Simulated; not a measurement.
# Scan of CH2, singlet

Starting geometry (PBE0/def2-TZVP stationary point for this spin, not checked as a minimum):

```xyz
3

C     0.0000   -0.1011    0.0000
H     0.0000    0.6021   -0.8621
H     0.0000    0.6021    0.8621
```

From there H2 moves along the line of the two atoms named below, all else staying in place; atoms are numbered as listed. Energies are in eV, counted from the starting geometry at the same level.

Basis cc-pVDZ. Correlated methods freeze the noble-gas cores. R marks a restricted (for open shells ROHF) determinant. Active spaces: valence = (6e, 6o) chosen from the atoms' valence shells.

Runs in a small pair space aren't shown, since their orbitals change along the scan. A value is left out where its run failed or describes another state than the reference as far as symmetry and spin tell, or, spin-broken singlets apart, can't be checked.

Full CI is exact within this basis and frozen core; it isn't the basis-set limit.

```json
{"distance C1-H2 (Å)": "0.881", "full CI": "1.527", "unpaired electrons (full CI)": "0.09", "error RHF": "-0.144", "error RMP2": "-0.038", "error RCCSD(T)": "0.000", "error RCCSDTQ": "0.000", "error NEVPT2 (valence space)": "0.020", "error MRCISD+Q(relaxed) (valence space)": "0.001"}
{"distance C1-H2 (Å)": "1.023", "full CI": "0.200", "unpaired electrons (full CI)": "0.09", "error RHF": "-0.057", "error RMP2": "-0.017", "error RCCSD(T)": "0.000", "error RCCSDTQ": "0.000", "error NEVPT2 (valence space)": "0.009", "error MRCISD+Q(relaxed) (valence space)": "0.000"}
{"distance C1-H2 (Å)": "1.113", "full CI": "0.000", "unpaired electrons (full CI)": "0.09", "error RHF": "0.000", "error RMP2": "0.000", "error RCCSD(T)": "0.000", "error RCCSDTQ": "0.000", "error NEVPT2 (valence space)": "0.000", "error MRCISD+Q(relaxed) (valence space)": "0.000"}
{"distance C1-H2 (Å)": "1.252", "full CI": "0.176", "unpaired electrons (full CI)": "0.09", "error RHF": "0.093", "error RMP2": "0.035", "error RCCSD(T)": "0.001", "error RCCSDTQ": "0.000", "error NEVPT2 (valence space)": "-0.016", "error MRCISD+Q(relaxed) (valence space)": "0.000"}
{"distance C1-H2 (Å)": "1.372", "full CI": "0.558", "unpaired electrons (full CI)": "0.10", "error RHF": "0.181", "error RMP2": "0.076", "error RCCSD(T)": "0.002", "error RCCSDTQ": "0.000", "error NEVPT2 (valence space)": "-0.031", "error MRCISD+Q(relaxed) (valence space)": "0.000"}
{"distance C1-H2 (Å)": "1.513", "full CI": "1.101", "unpaired electrons (full CI)": "0.12", "error RHF": "0.299", "error RMP2": "0.140", "error RCCSD(T)": "0.004", "error RCCSDTQ": "0.000", "error NEVPT2 (valence space)": "-0.047", "error MRCISD+Q(relaxed) (valence space)": "0.000"}
{"distance C1-H2 (Å)": "1.770", "full CI": "2.059", "unpaired electrons (full CI)": "0.20", "error RHF": "0.576", "error RMP2": "0.309", "error RCCSD(T)": "0.008", "error RCCSDTQ": "0.000", "error NEVPT2 (valence space)": "-0.067", "error MRCISD+Q(relaxed) (valence space)": "0.001"}
{"distance C1-H2 (Å)": "2.015", "full CI": "2.772", "unpaired electrons (full CI)": "0.41", "error RHF": "0.931", "error RMP2": "0.538", "error RCCSD(T)": "0.008", "error RCCSDTQ": "0.000", "error NEVPT2 (valence space)": "-0.078", "error MRCISD+Q(relaxed) (valence space)": "0.001"}
{"distance C1-H2 (Å)": "2.498", "full CI": "3.550", "unpaired electrons (full CI)": "1.16", "error RHF": "1.842", "error RMP2": "1.099", "error RCCSD(T)": "-0.041*", "error RCCSDTQ": "0.000*", "error NEVPT2 (valence space)": "-0.084", "error MRCISD+Q(relaxed) (valence space)": "0.001"}
{"distance C1-H2 (Å)": "2.936", "full CI": "3.799", "unpaired electrons (full CI)": "1.71", "error RHF": "2.720", "error RMP2": "1.515", "error RCCSD(T)": "-0.176*", "error RCCSDTQ": "0.000*", "error NEVPT2 (valence space)": "-0.083", "error MRCISD+Q(relaxed) (valence space)": "0.001"}
{"distance C1-H2 (Å)": "3.757", "full CI": "3.900", "unpaired electrons (full CI)": "2.02", "error RHF": "4.008", "error RMP2": "1.545", "error RCCSD(T)": "-0.459*", "error RCCSDTQ": "0.000*", "error NEVPT2 (valence space)": "–", "error MRCISD+Q(relaxed) (valence space)": "–"}
```

An asterisk marks runs whose energy the program itself flagged as in doubt.

Unpaired electrons are Σ n²(2−n)² over natural occupations. Errors are those of relative energies. In total energy the starting point itself misses full CI by: RHF 3.868, RMP2 0.867, RCCSD(T) 0.025, RCCSDTQ 0.000, NEVPT2 (valence space) 0.571, MRCISD+Q(relaxed) (valence space) -0.022 eV.

Spread of the error over the points with a reference, to 3.757 Å (largest less smallest): RCCSDTQ 0.000, MRCISD+Q(relaxed) (valence space) 0.001 (10 of 11 points), NEVPT2 (valence space) 0.104 (10 of 11 points), RCCSD(T) 0.467, RMP2 1.582, RHF 4.151 eV.

Going outwards, the relative energy of RHF first misses by more than 0.043 eV (1 kcal/mol) at 1.252 Å.

Going outwards, the relative energy of RMP2 first misses by more than 0.043 eV (1 kcal/mol) at 1.372 Å.

Going outwards, the relative energy of NEVPT2 (valence space) first misses by more than 0.043 eV (1 kcal/mol) at 1.513 Å.

RCCSD(T) turns over: its perturbative term grows as the gap closes, and it ends 0.459 eV too low at 3.757 Å. RHF keeps both spins in the same orbitals, so it can't give open-shell fragments and ends 4.008 eV too high at 3.757 Å.

Timing: 264 timed runs behind this (inputs of 3 atoms) took 0.12 to 9.5 s of wall time each (median 0.78 s), on one thread of Arm Neoverse V2. For example: PBE0/cc-pVDZ (22 runs), 0.18 to 3.9 s each; CCSD(T)/cc-pVDZ (22 runs), 0.27 to 2.4 s each; PBE/cc-pVDZ (11 runs), 0.84 to 4.5 s each; CCSDT(Q)/cc-pVDZ (22 runs), 0.48 to 6 s each; CCSDTQ/cc-pVDZ (11 runs), 4.2 to 9.5 s each. Launch command: `dft run in.yaml --threads 1 --pin off --events-out ev --progress --plain --max-ram 2393MiB`. The times give a sense of scale, and aren't a controlled comparison. The hosts were shared with other jobs. The program was a development build.
